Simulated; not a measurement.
Input file:

```yaml
crystal:
  periodic: [false, false, false]
  atoms:
    - { symbol: B, position_ang: [0.0, 0.0, 0.0] }
    - { symbol: Cl, position_ang: [0.0, 0.0, 2.11] }
    - { symbol: H, position_ang: [1.0305, 0.0, -0.595] }
    - { symbol: F, position_ang: [-1.1431, 0.0, -0.66] }
    - { symbol: H, position_ang: [0.0, 0.0, 3.78] }
magnetization:
  spin_polarized: true
  initial_magnetization: 1
basis:
  gaussian: { orbitals: def2-SVP }
hamiltonian:
  xc: pbe0
  dispersion: d4
relax:
  f_tol: 0.15
  max_steps: 25
  restrain:
    - { distance: [1, 4], at: 2.57, k: 30.0 }
    - { distance: [0, 1], at: 1.86, k: 30.0 }
```

Launched with:

```bash
$ dft run input.yaml --threads 1 --pin off --max-ram 2048MiB --backend cpu --events-out ev --progress --plain --runs-dir out
```

Hardware: 1 thread of Intel(R) Xeon(R) 6975P-C (Granite Rapids) (shared host).

**Question.** Roughly how long does this run take, and how much memory?

**Answer.** 7.1 s, with a peak of 0.15 GiB, for 5 ionic steps.
